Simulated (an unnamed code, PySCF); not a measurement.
System: thiophen-3-amine, C$_{4}$H$_{5}$NS, net charge 0, singlet state. 
Structure (B3LYP-D3(BJ)/def2-TZVP (unnamed code) minimum search):
SMILES: s1ccc(c1)N
```xyz
11

N     -2.0348    -1.2204     0.3367
C     -0.8331    -0.5416     0.1140
C      0.4311    -1.2084     0.0961
C      1.4777    -0.3509    -0.0665
S      0.9559     1.2775    -0.1913
C     -0.6975     0.8142    -0.0368
H     -2.8589    -0.7074     0.0634
H     -2.0530    -2.1567    -0.0386
H      0.5428    -2.2778     0.2097
H      2.5265    -0.5926    -0.1138
H     -1.4770     1.5578    -0.0571
```
Unstable Hartree-Fock reference: Nc1ccsc1.

Wanted: enthalpy of formation at 298 K (from the atomisation energy, B3LYP-D3(BJ)/def2-TZVP harmonic zero-point and thermal terms from PySCF, and the atoms' enthalpies of formation in the G2/97 table; no spin-orbit terms, and no core term in the frozen-core levels), in kcal/mol. Cores are frozen in the correlated levels unless marked. UHF or UKS for open shells. Spin-orbit coupling is left out. No relativistic terms. The coupled-cluster limit lacks core correlation, which all-electron functionals hold. Basis-set limits of correlation are two-point, X^-3; Hartree-Fock from the larger set.

```
level               program  enthalpy of formation at 298 K (kcal/mol)
------------------  -------  -----------------------------------------
HF/aug-cc-pV(D+d)Z  unnamed                                      389.7
HF/cc-pV(Q+d)Z      unnamed                                      372.9
```

Question: Estimate the value at CCSD(T)/CBS(aug-cc-pV(T+d)Z,aug-cc-pV(Q+d)Z) as computed with the unnamed code.

Answer: 33.6 kcal/mol
